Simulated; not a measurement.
`NC(N)O`, relaxed with RKS PBE0-D4/def2-TZVP in the Gaussian-basis code of the program from a PBE-D4/def2-SVP geometry. The force threshold is 0.005 eV/Å; the program also tests the step.

Total charge 0; spin multiplicity 1.

Start:

```xyz
10

N    -0.789   -0.493   -0.914
C     0.234   -0.078    0.013
N    -0.386    0.023    1.309
O     0.808    1.215   -0.214
H    -0.408   -0.588   -1.863
H    -1.517    0.235   -0.936
H     1.061   -0.842   -0.071
H     0.305    0.307    2.011
H    -0.788   -0.881    1.576
H     1.480    1.102   -0.910
```

| step | energy (eV) | largest force (eV/Å) | largest move (Å) |
| --- | --- | --- | --- |
| 1 | -6157.5268 | 0.679 | 0.000 |
| 2 | -6157.5632 | 0.228 | 0.017 |
| 3 | -6157.5684 | 0.047 | 0.008 |
| 4 | -6157.5689 | 0.023 | 0.005 |
| 5 | -6157.5691 | 0.019 | 0.008 |
| 6 | -6157.5691 | 0.013 | 0.011 |
| 7 (rejected) | -6157.5691 | 0.007 | 0.008 |
| 8 | -6157.5692 | 0.002 | 0.004 |

End:

```xyz
10

N    -0.778   -0.473   -0.913
C     0.239   -0.082    0.013
N    -0.373    0.015    1.303
O     0.815    1.197   -0.205
H    -0.408   -0.604   -1.845
H    -1.501    0.237   -0.936
H     1.044   -0.836   -0.059
H     0.302    0.296    2.001
H    -0.791   -0.867    1.561
H     1.450    1.118   -0.921
```

It took 18 s on 2 threads of an AMD EPYC 9B14 on a shared host, with 0.32 GiB of host memory at the peak.
